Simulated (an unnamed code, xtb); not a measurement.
# Relative energy of two isomers of C3H5F

Structure a is `C=C(C)F`, a singlet and structure b is `C/C=C\F`, a singlet. Both are isolated molecules in the gas phase, relaxed with PBE0-D3(BJ)/def2-SVP.

a (Å):

```yaml
atoms:
  - { symbol: C, position_ang: [0.6605, 0.2436, 0.4662] }
  - { symbol: C, position_ang: [1.9782, 0.2889, 0.6425] }
  - { symbol: C, position_ang: [2.9773, 1.1061, -0.0922] }
  - { symbol: F, position_ang: [2.5488, -0.4730, 1.5862] }
  - { symbol: H, position_ang: [0.0412, -0.4085, 1.0838] }
  - { symbol: H, position_ang: [0.1875, 0.8593, -0.2983] }
  - { symbol: H, position_ang: [2.4975, 1.7210, -0.8634] }
  - { symbol: H, position_ang: [3.5181, 1.7645, 0.6063] }
  - { symbol: H, position_ang: [3.7263, 0.4535, -0.5684] }
```

b (Å):

```yaml
atoms:
  - { symbol: C, position_ang: [0.9973, 1.0801, 0.5440] }
  - { symbol: C, position_ang: [2.4087, 0.9622, 0.0772] }
  - { symbol: C, position_ang: [3.1122, -0.1658, 0.0456] }
  - { symbol: F, position_ang: [2.6103, -1.3379, 0.4399] }
  - { symbol: H, position_ang: [0.3461, 1.4716, -0.2547] }
  - { symbol: H, position_ang: [0.6014, 0.1069, 0.8638] }
  - { symbol: H, position_ang: [0.9163, 1.7806, 1.3912] }
  - { symbol: H, position_ang: [2.9275, 1.8601, -0.2715] }
  - { symbol: H, position_ang: [4.1474, -0.2475, -0.2976] }
```

Energies in hartree; the thermal terms are from PBE0-D3(BJ)/def2-SVP harmonic frequencies (ideal gas, rigid rotor, one conformer each, 298.15 K, 1 atm) and include the zero-point energy:

```
                               a           b
E, CCSD(T)/def2-TZVP  −216.812355  −216.806367
   zero-point energy     0.072409     0.072910
        H(298 K) − E     0.077892     0.078514
        G(298 K) − E     0.045730     0.045903
```

Problem. Work out ΔE, ΔE₀, ΔH and ΔG for a → b in kcal/mol (1 Eh = 627.51 kcal/mol) and the equilibrium ratio [b]/[a].

Solution. 1. ΔE = −216.806367 − (−216.812355) = +0.005988 Eh = +3.76 kcal/mol.
2. ΔE₀ = ΔE + ΔZPE = +0.005988 + (+0.000501) Eh = +4.07 kcal/mol.
3. ΔH = ΔE + (+0.000622) Eh = +4.15 kcal/mol.
4. ΔG = ΔE + (+0.000173) Eh = +3.87 kcal/mol, so ΔS = (ΔH − ΔG)/T = +4.0 J/(mol K).
5. kT = 0.9442 mEh, so K = [b]/[a] = exp(−ΔG/kT) = exp(−6.53) ≈ 0.0015.

Structure a is favoured at this temperature. An error of 1 kcal/mol in ΔG would change K by a factor of 5.4. Mirror images and further conformers aren't counted.

As drawn, both hold the same kinds of bond in the same numbers.

Other levels gave ΔE = +2.2 (GFN2-xTB); +1.8 (HF/STO-3G, GFN2-xTB geometries); +3.6 (r2SCAN-D4/def2-SVP, GFN2-xTB geometries); +3.2 (PBE0-D3(BJ)/def2-SVP); +4.0 (HF/def2-TZVP); +3.9 (MP2/def2-TZVP) kcal/mol. The correlated steps freeze 4 core orbitals. Programs: unnamed code, xtb 6.7.1.

Wall-clock times with 9 atoms in the input: unnamed code (10 runs), 0.08 to 46 s each. They ran on 2 threads of Arm Neoverse V2. Each time covers all that its run computed. The hosts were shared with other jobs. The unnamed code was a development build.
